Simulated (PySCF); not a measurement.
Compound: C5H8N (doublet state).
Z-matrix (Å and degrees, GFN2-xTB geometry), rows numbered from 1:
```
N 
C   1  1.2905
C   2  1.3967  1  123.28
C   3  1.4782  2  112.01  1   179.94
C   4  1.5376  3  104.18  2    14.38
C   2  1.5211  1  128.26  3   178.86
H   1  1.0176  2  114.03  3  -178.92
H   3  1.0739  2  123.93  1     1.76
H   4  1.0927  3  112.44  2   137.15
H   4  1.0979  3  109.82  2  -104.42
H   5  1.0912  4  109.34  3    94.11
H   5  1.0892  4  112.37  3  -145.91
H   6  1.0935  2  108.60  1   -76.13
H   6  1.0903  2  111.98  1    42.93
```

The hyperfine couplings belong to this conformer and change with its torsions.

Identity: `[H]/N=C1/[CH]CCC1` [radical].

Method: PySCF 2.14.0, UKS B3LYP, pcH-1 on C H N, non-relativistic, mean-field spin-orbit, GIAO. The structure is a single GFN2-xTB conformer in the gas phase; no vibrational or solvent corrections. A GFN2-xTB geometry isn't a minimum of the functional, and hyperfine couplings can be far from their values at a DFT geometry. The SCF solution wasn't tested for stability.

**Question.** The isotropic 13C couplings are +61.0, -46.5, -25.5, +4.4 MHz. Assign them to C2; C3; C4; C5.

**Answer.** 
```tsv
site	a_iso (MHz)	ρ(0) (bohr⁻³)	position	distance from C3 (Å)	spin population	largest |T| (MHz)
C2	-46.5	-0.0414	1 bond from N1	1.40	-0.20	24.4
C3	+61.0	+0.0542	largest spin population	0.00	+0.76	117.5
C4	-25.5	-0.0227	1 bond from C3	1.48	-0.06	2.1
C5	+4.4	+0.0040	2 bonds from C3	2.38	+0.01	1.7
```

**Question.** The isotropic 1H couplings, averaged over equivalent nuclei, are +92.6, -46.4, -31.6, -8.1, -0.9 MHz. Assign them to H7; H8; H9/H10; H11/H12; H13/H14.

**Answer.** 
| site | a_iso (MHz) | ρ(0) (bohr⁻³) | position | distance from C3 (Å) | bound to | spin population there | largest \|T\| (MHz) |
| --- | --- | --- | --- | --- | --- | --- | --- |
| H7 | -31.6 | -0.0071 | 1 bond from N1 | 3.24 | N1 | +0.47 | 31.0 |
| H8 | -46.4 | -0.0104 | 1 bond from C3 | 1.07 | C3 | +0.76 | 27.8 |
| H9/H10 | +92.6 | +0.0207 | 2 bonds from C3 | 2.13 | C4 | -0.06 | 6.8 |
| H11/H12 | -0.9 | -0.0002 | 3 bonds from C3 | 3.10 | C5 | +0.01 | 3.4 |
| H13/H14 | -8.1 | -0.0018 | 3 bonds from N1 | 3.09 | C6 | +0.01 | 3.0 |

ρ(0) is the spin density at the nucleus and T the dipolar tensor; entries for several nuclei are means. The Mulliken spin populations are largest on C3 (+0.76), N1 (+0.47), C2 (-0.20) and C4 (-0.06). The positive populations add up to 1.32 and the negative ones to -0.32, together 2S = 1. The angles at C3 add up to 360.0°, so it is planar; its axial dipolar tensor and the negative coupling of its proton fit spin in a p orbital normal to that plane. Main spin sites, with 60 % or more of the largest population: N1, C3; positions count bonds from the nearest.

Class means assume fast exchange of nuclei equivalent by connectivity; if that motion is slow, each nucleus keeps its own coupling. The 1H value of +92.6 MHz is a mean of couplings from 65.6 to 119.7 MHz in this one geometry, not an average over conformers. The 1H value of -8.1 MHz is a mean of couplings from -11.8 to -4.4 MHz in this one geometry, not an average over conformers.

Time and hardware: the PySCF run behind this (14 atoms in its input) took 36 s of wall time on one thread of Arm Neoverse V1, with a peak memory of 0.85 GiB. The host was shared with other jobs, which can slow a run.
